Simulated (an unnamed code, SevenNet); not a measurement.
# C axis length of C (R-3m, No. 166, 4 atoms in the cell; start mp-2516584; another form than the element's usual one) at several levels of theory

No measured value is used here.

| level (code) | value (Å) |
|---|---|
| SevenNet-0 | 24.543 |
| SevenNet-l3i5 | 24.479 |
| LDA (unnamed code) | 20.701 |
| PBE (unnamed code) | 26.420 |
| PBEsol (unnamed code) | 22.945 |
| PBE-D3(BJ) (unnamed code) | 20.791 |
| PBE-D4 (unnamed code) | 20.562 |

The structure is a stack of flat graphene layers, six along this axis, so the axis length hangs on the weak binding between layers. LDA, PBE and PBEsol were run without a dispersion correction, and the SevenNet potentials are trained on PBE and PBE+U data. SevenNet-0, SevenNet-l3i5, LDA, PBE, PBEsol, PBE-D3(BJ), PBE-D4: the relaxation could not lower the start's symmetry, so the cell can be a saddle point above a distorted one. The unnamed code's density-functional and Hartree–Fock values are scalar-relativistic unless marked +SOC, with PAW data made under PBE.

Machine-learned potentials (SevenNet-0, SevenNet-l3i5) are trained on DFT data: a solid inside that data is no test of them.

A start named mp-… is a Materials Project structure, which need not be a measured phase.

The unnamed code is a first-principles code.
